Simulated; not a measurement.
Reaction: HOCl (SMILES OCl) + H+ → H2OCl+ (SMILES [OH2+]Cl)
Each species at its own B3LYP-D3(BJ)/def2-TZVP minimum.

Property: proton affinity (enthalpy at 298 K, B3LYP-D3(BJ) rigid-rotor harmonic-oscillator terms), positive where energy is released, in kJ/mol. Radicals and triplets start from unrestricted determinants; spin-orbit coupling is neglected. CBS(X,Y): correlation extrapolated as X^-3, Hartree-Fock from the larger set (Q,5: extrapolated as (X+1)exp(-9√X)). A bracket is a step between two methods taken in the basis named. Functionals run without relativity, which enters their misses. '+ core + X2C': CCSD(T) terms for core correlation (cc-pwCVTZ, 1s frozen past Ne) and scalar relativity (cc-pVTZ-DK).

CCSD(T)/CBS(cc-pV(Q+d)Z,cc-pV(5+d)Z) + [CCSDT(Q) - CCSD(T)]/cc-pV(T+d)Z + core + X2C gives 637.1 kJ/mol.

Question: How far off this value is PBE/def2-TZVPD, in which direction, and which of these levels come nearer: B3LYP/def2-TZVPD, PBE0/def2-TZVPD, wB97M-V/def2-TZVPD, CCSD(T)/CBS(cc-pV(Q+d)Z,cc-pV(5+d)Z) + core + X2C?

Answer: PBE gives 629.7 kJ/mol, 7.4 kJ/mol below it. Differences of the others: B3LYP/def2-TZVPD -2.2; PBE0/def2-TZVPD -1.0; wB97M-V/def2-TZVPD -6.4; CCSD(T)/CBS(cc-pV(Q+d)Z,cc-pV(5+d)Z) + core + X2C 0.0 kJ/mol. Nearer than PBE: B3LYP/def2-TZVPD, PBE0/def2-TZVPD, wB97M-V/def2-TZVPD, CCSD(T)/CBS(cc-pV(Q+d)Z,cc-pV(5+d)Z) + core + X2C.
